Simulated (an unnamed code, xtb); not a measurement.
System: C2H (charge 0, doublet). It need not be the lowest isomer of its formula. SMILES: [CH][C]

Atoms: H1, C2, C3. Bonds: H1-C2, C2-C3.

Optimised bond lengths (Å) and angles (degrees) at several levels: GFN-FF with xtb; GFN1-xTB with xtb; HF/def2-TZVP with the unnamed code; PBE/def2-TZVP with the unnamed code; r2SCAN/def2-TZVP with the unnamed code; PBE0/def2-TZVP with the unnamed code; wB97X-V/def2-TZVP with the unnamed code. The HF and DFT runs are unrestricted. The HF solution is strongly spin-contaminated (⟨S²⟩ = 1.12, against 0.77 to 0.80 for the four functionals), so its bond lengths are not those of a pure doublet. Every optimisation started from an exactly linear geometry, which symmetry preserves, so the 180.0° angles do not by themselves show that the linear form is a minimum at each level.

| coordinate | GFN-FF | GFN1-xTB | HF/def2-TZVP | PBE/def2-TZVP | r2SCAN/def2-TZVP | PBE0/def2-TZVP | wB97X-V/def2-TZVP |
|---|---|---|---|---|---|---|---|
| H1-C2 | 1.067 | 1.063 | 1.056 | 1.073 | 1.065 | 1.066 | 1.068 |
| C2-C3 | 1.184 | 1.195 | 1.204 | 1.211 | 1.203 | 1.200 | 1.200 |
| H1-C2-C3 | 180.0 | 180.0 | 180.0 | 180.0 | 180.0 | 180.0 | 180.0 |
